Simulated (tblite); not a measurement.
Compound: C₂H₃N₃.
Atom-mapped SMILES: `[cH:1]1[cH:2][nH:3][n:4][n:5]1` (hydrogens: H6 on C1; H7 on C2; H8 on N3)

Level: GFN2-xTB in tblite, geometry and Hessian alike; calculated harmonic values, unscaled, isolated species. This tight-binding method is rough: wavenumbers can miss measured ones by several per cent, in bad cases by 10 to 20.

Q: How many normal modes are there?

A: 8 atoms, non-linear: 3N − 6 = 18.

Q: What is the point group of the computed structure, and how do the modes divide by symmetry?

A: Cs. The vibrations span 13 a′ + 5 a″.

Q: How many distinct wavenumbers does the calculation give?

A: 18: Cs has no degenerate species.

Q: How many fundamentals are allowed in the infrared by symmetry?

A: 18 of 18: in Cs every mode is allowed. All fundamentals are allowed in the Raman spectrum.

Q: Which of the modes above 1550 cm⁻¹ are stretches that can be named?

A: aromatic C–H 3190, 3203; N–H 3448 cm⁻¹.

Q: Treat the N–H stretch at 3448 cm⁻¹ as a diatomic oscillator. What force constant follows, and where would the deuterated bond absorb?

A: With μ = 0.940 u, k = μ(2πcν̃)² = 658 N/m; the bond's atoms carry at least 93 % of the mode, and this is an estimate. Deuterium in place of that H would give μ = 1.761 u and 2519 cm⁻¹ in the same model (not computed).

Q: Give the mode at 3447.6 cm⁻¹ as a wavelength, a frequency, a period and a quantum of energy.

A: 2.901 μm, 103.4 THz, 9.68 fs, 427.4 meV or 41.24 kJ/mol.

Q: How are the modes spread over the spectrum?

A: 7 from 600 to 1000 cm⁻¹; 8 from 1000 to 1550 cm⁻¹; 3 above 2600 cm⁻¹.

Hardware: one thread of an x86-64 server, on a shared host. This covers the Hessian and the dipole derivatives.
